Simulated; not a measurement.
The input, for the program:

```yaml
crystal:
  periodic: [false, false, false]
  atoms:
    - {symbol: Ga, position_ang: [0.064581, -0.329684, 2.037625]}
    - {symbol: P, position_ang: [-0.100311, -0.482587, -0.814927]}
    - {symbol: N, position_ang: [-0.023654, -0.154191, -2.262431]}
    - {symbol: H, position_ang: [0.059384, 0.966462, 1.039733]}
basis:
  gaussian: {orbitals: cc-pVDZ, fitting: {mean_field: def2-universal-jkfit}}
hamiltonian: {xc: pbe0}
correlation: {method: sc_nevpt2, electrons: outside_noble_gas, active_space: {window: {electrons: 2, orbitals: 2}}}
```

```sh
$ dft run in.yaml --threads 1 --pin off --events-out ev --progress --plain --max-ram 2393MiB
```

(1) One thing in this input was set wrong on purpose, beside settings that are merely unusual. What is the gravest fault, and what does the program do?

Answers

(1) Active space on a functional. How the run ends: refused.
```
Error: invalid value for `correlation.active_space`: it starts from restricted Hartree–Fock orbitals; set hamiltonian.xc: hf without magnetization.spin_polarized
```

Cost: the run behind this (4 atoms in its input) lasted 0.03 s of wall time on one thread of Intel Xeon at 2.5 GHz. The host was shared, and the program was a development build.
